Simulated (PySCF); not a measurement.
# M06-2X/def2-TZVP run of C3H5FS (SMILES C[C@@H]1S[C@H]1F)

What is the vertical ionisation energy of C3H5FS at M06-2X/def2-TZVP? Input form: a Python script.

The results are computed with PySCF 2.14.0.

## 1. The molecule

C3H5FS has 10 atoms, charge 0, and is taken as a singlet. As SMILES, `C[C@@H]1S[C@H]1F`. The shape is that of a GFN2-xTB optimisation.

Bond lengths: C1–C2 1.503 Å, C2–S3 1.819 Å, C2–C4 1.480 Å, S3–C4 1.795 Å, C4–F5 1.352 Å, C1–H6 1.089 Å, C1–H7 1.087 Å, C1–H8 1.087 Å, C2–H9 1.086 Å, C4–H10 1.086 Å. Some angles: C1–C2–S3 118.4°, C1–C2–C4 120.5°, S3–C2–C4 65.0°, C2–S3–C4 48.3°, C2–C4–S3 66.7°, C2–C4–F5 118.5°, S3–C4–F5 117.7°, C1–C2–H9 115.4°, S3–C2–H9 112.6°, C4–C2–H9 115.4°.

## 2. The energy at M06-2X/def2-TZVP

mol.xyz

```xyz
10
C3H5FS
C      0.175270     1.182190     0.477080
C     -0.395190    -0.196570     0.298660
S      0.602010    -1.621210     0.830730
C      0.080460    -1.070570    -0.796310
F     -0.824390    -1.827540    -1.456610
H     -0.337440     1.879290    -0.184470
H      1.237380     1.189550     0.244510
H      0.041630     1.515140     1.503550
H     -1.444430    -0.302640     0.557270
H      0.864710    -0.747630    -1.474410
```

job.py

```python
# C[C@@H]1S[C@H]1F
from pyscf import gto, dft

mol = gto.Mole()
mol.atom = 'mol.xyz'
mol.verbose = 3
mol.basis = 'def2-tzvp'
mol.max_memory = 1860
mol.charge = 0
mol.build()

ks = dft.RKS(mol)
ks.xc = 'm06-2x'
ks.conv_tol = 1e-10
ks.grids.level = 0
ks.kernel()
if not ks.converged:
    ks = ks.newton().run(ks.mo_coeff, ks.mo_occ)

e_tot = ks.e_tot
print('E(%s) = %.9f' % ('M06-2X', e_tot))
```

Run with:

```bash
OMP_NUM_THREADS=1 python job.py
```

Output:

```text
converged SCF energy = -615.254326018134
E(M06-2X) = -615.254326018
```

It took 24 s on 1 thread of Arm Neoverse V1, shared host; peak memory 1.4 GiB.

## 3. The doublet cation at the same level

input.py

```python
from pyscf import gto, dft

mol = gto.M(
    atom=[
    ('C', (0.175270, 1.182190, 0.477080)),
    ('C', (-0.395190, -0.196570, 0.298660)),
    ('S', (0.602010, -1.621210, 0.830730)),
    ('C', (0.080460, -1.070570, -0.796310)),
    ('F', (-0.824390, -1.827540, -1.456610)),
    ('H', (-0.337440, 1.879290, -0.184470)),
    ('H', (1.237380, 1.189550, 0.244510)),
    ('H', (0.041630, 1.515140, 1.503550)),
    ('H', (-1.444430, -0.302640, 0.557270)),
    ('H', (0.864710, -0.747630, -1.474410)),
],
    basis='def2-tzvp',
    charge=1,
    spin=1,
    verbose=4,
    max_memory=1860,
)

myscf = dft.UKS(mol, xc='m06-2x')
myscf.grids.level = 0
myscf.conv_tol = 1e-10
myscf.kernel()
if not myscf.converged:
    myscf = myscf.newton().run(myscf.mo_coeff, myscf.mo_occ)

e_tot = myscf.e_tot
print('E(%s) = %.9f' % ('M06-2X', e_tot))
```

Run with:

```bash
OMP_NUM_THREADS=1 python input.py
```

Output:

```text
PySCF version 2.14.0

[INPUT] num. atoms = 10
[INPUT] num. electrons = 47
[INPUT] charge = 1
[INPUT] spin (= nelec alpha-beta = 2S) = 1
[INPUT] symmetry False subgroup None
[INPUT] Mole.unit = angstrom
[INPUT] Symbol           X                Y                Z      unit          X                Y                Z       unit  Magmom
[INPUT]  1 C      0.175270000000   1.182190000000   0.477080000000 AA    0.331212297853   2.234015327200   0.901550539507 Bohr   0.0
[INPUT]  2 C     -0.395190000000  -0.196570000000   0.298660000000 AA   -0.746800867167  -0.371463464306   0.564385604363 Bohr   0.0
[INPUT]  3 S      0.602010000000  -1.621210000000   0.830730000000 AA    1.137634024249  -3.063642890406   1.569852183460 Bohr   0.0
[INPUT]  4 C      0.080460000000  -1.070570000000  -0.796310000000 AA    0.152047363983  -2.023084097176  -1.504807810252 Bohr   0.0
[INPUT]  5 F     -0.824390000000  -1.827540000000  -1.456610000000 AA   -1.557871319830  -3.453550081688  -2.752593970303 Bohr   0.0
[INPUT]  6 H     -0.337440000000   1.879290000000  -0.184470000000 AA   -0.637669183473   3.551343408634  -0.348597778199 Bohr   0.0
[INPUT]  7 H      1.237380000000   1.189550000000   0.244510000000 AA    2.338309312014   2.247923711476   0.462056934717 Bohr   0.0
[INPUT]  8 H      0.041630000000   1.515140000000   1.503550000000 AA    0.078669298566   2.863199640374   2.841297714590 Bohr   0.0
[INPUT]  9 H     -1.444430000000  -0.302640000000   0.557270000000 AA   -2.729577106106  -0.571906714338   1.053087677436 Bohr   0.0
[INPUT] 10 H      0.864710000000  -0.747630000000  -1.474410000000 AA    1.634065077173  -1.412815942509  -2.786231095320 Bohr   0.0

nuclear repulsion = 227.696415449647
number of shells = 77
number of NR pGTOs = 287
number of NR cGTOs = 191
basis = def2-tzvp
ecp = {}

[... 35 lines left out ...]
WARN: HOMO -0.294556347419887 >= LUMO -0.294556347419888
[... 74 lines left out ...]
converged SCF energy = -614.909118984883  <S^2> = 0.75410052  2S+1 = 2.0040963
E(M06-2X) = -614.909118985
```

It took 57 s on 1 thread of Arm Neoverse V1, shared host; peak memory 1.5 GiB.

## 4. Summary of results

At M06-2X/def2-TZVP:

```
                                          quantity          value
                      singlet C3H5FS: total energy  -615.25433 Eh
                     singlet C3H5FS: dipole moment         2.48 D
                       singlet C3H5FS: HOMO energy       -8.13 eV
                       singlet C3H5FS: LUMO energy        1.08 eV
                     singlet C3H5FS: HOMO–LUMO gap        9.21 eV
                      doublet cation: total energy  -614.90912 Eh
doublet cation: HOMO energy (highest over α and β)      -16.30 eV
 doublet cation: LUMO energy (lowest over α and β)      -10.36 eV
                              doublet cation: ⟨S²⟩          0.754
vertical ionisation energy (to the doublet cation)       9.394 eV
```

Removing an electron at fixed nuclei costs 9.39 eV (217 kcal/mol). −ε(HOMO) before ionisation, 8.13 eV, is 1.26 eV below this ionisation energy. Mulliken charges (singlet C3H5FS) run from -0.22 on C1 to +0.11 on H9. Mulliken charges (doublet cation) run from -0.22 on C1 to +0.48 on S3.
